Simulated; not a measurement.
in.yaml

```yaml
crystal:
  periodic: [false, false, false]
  atoms:
    - {symbol: Mg, position_ang: [-0.063270, 0.000000, 0.000000]}
    - {symbol: H, position_ang: [0.762834, 0.000000, -1.593717]}
    - {symbol: H, position_ang: [0.762834, 0.000000, 1.593717]}
basis:
  gaussian: {orbitals: def2-mTZVP}
total_charge: 1
magnetization: {spin_polarized: false, initial_magnetization: 1}
correlation: {method: fic_mrcisd_q, electrons: outside_noble_gas, active_space: {window: {electrons: 3, orbitals: 3}, places: [1, 2]}}
scf: {lower_state_search: off}
```

```sh
$ dft run in.yaml --threads 1 --pin off --events-out ev --progress --plain --max-ram 2393MiB
```

(1) How does this run end?

Results:

(1) Refused. The input was made wrong on purpose (two definitions of the active space), so the run isn't a sound calculation of what was asked.
```
Error: invalid value for `correlation.active_space`: name one of window, places and ras
```

Time and hardware: the run behind this (3 atoms in its input) lasted 0.03 s of wall time on one thread of Arm Neoverse V1. The host was shared with other jobs. The program was a development build.
